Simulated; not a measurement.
Working through the energy of protonation at one site of H5NSi, SMILES N[SiH3]

Computed with an electronic-structure code through its Python package.

Input file `h5nsi.xyz`:
```text
7

N    -0.01910   -1.11530   -0.10740
Si    0.14450    0.60800   -0.15190
H    -1.09390   -1.27410   -0.07650
H     0.42060   -1.43050    0.72770
H    -0.53160    1.12370   -1.37130
H    -0.48660    1.13830    1.07950
H     1.62740    0.88190   -0.14580
```

Typed at the interpreter:
```pycon
>>> import dft as az
>>> import numpy as np
>>> BASIS = "6-31G*"
>>> XC = "r2scan"
>>> DISPERSION = "d3bj"
>>> CHARGE = 1
>>> FORCE_TOL = 0.01
>>> mol = az.Crystal.molecule_from_extxyz("h5nsi.xyz")
>>> setup = mol.calculation()
>>> setup = setup.basis(gaussian=BASIS)
>>> setup = setup.functional(XC, dispersion=DISPERSION)
>>> symbols = [site.symbol for site in mol.cartesian_sites]
>>> start = np.array([site.position_ang for site in mol.cartesian_sites], dtype=float)
>>> rep = setup.relax(force_tolerance=0.01).run().report
DeckWarning: the engine holds no damping parameters fitted to this dispersion correction and functional, so the run takes those fitted to r2scan beside the three-body term, which d3bj leaves out (hamiltonian.dispersion, under Limitations)
>>> end = np.array(rep["positions_ang"])
>>> # put the proton on the side away from the neighbours, slightly off axis
>>> away = sum((end[0] - end[j]) / np.linalg.norm(end[0] - end[j]) for j in [1, 2, 3]) + np.array([0.15, 0.1, -0.2])
>>> proton = end[0] + 1.0 * away / np.linalg.norm(away)
>>> acid = az.Crystal.molecule()
>>> for symbol, place in zip(symbols, end):
...     acid = acid.atom(symbol, place.tolist())
...
>>> acid = acid.atom("H", proton.tolist())
>>> protonated = acid.calculation()
>>> protonated = protonated.basis(gaussian=BASIS)
>>> protonated = protonated.functional(XC, dispersion=DISPERSION).charge(CHARGE)
>>> protonated = protonated.relax(force_tolerance=FORCE_TOL, max_steps=80)
>>> after = protonated.run().report
>>> xyz = np.array(after["positions_ang"])
>>> reach = np.linalg.norm(xyz[:-1] - xyz[-1], axis=1)
>>> print(f"base {rep['free_energy_ev']:.5f} eV, protonated {after['free_energy_ev']:.5f} eV")
base -9447.06137 eV, protonated -9456.56690 eV
>>> print(f"the proton ends {reach.min():.3f} A from {symbols[reach.argmin()]}{reach.argmin()}")
the proton ends 1.027 A from N0
>>> print(f"electronic proton affinity {(rep['free_energy_ev'] - after['free_energy_ev']):.3f} eV")
electronic proton affinity 9.506 eV
```

Caveats:
- Total energies depend on the basis set; only differences at equal settings carry meaning.
- Warnings are shown shortened and without file and line.
- The proton is put on one chosen atom, which needn't be the most basic site, so the molecule's proton affinity can be higher; the ends are stationary points, not checked by frequencies, and zero-point and thermal terms count only where printed.
- A dispersion term here runs with damping parameters fitted for another variant or functional.
- Hardware and time: 29 s on 1 thread of Arm Neoverse V1, with other jobs on the host, peak memory 0.19 GiB.
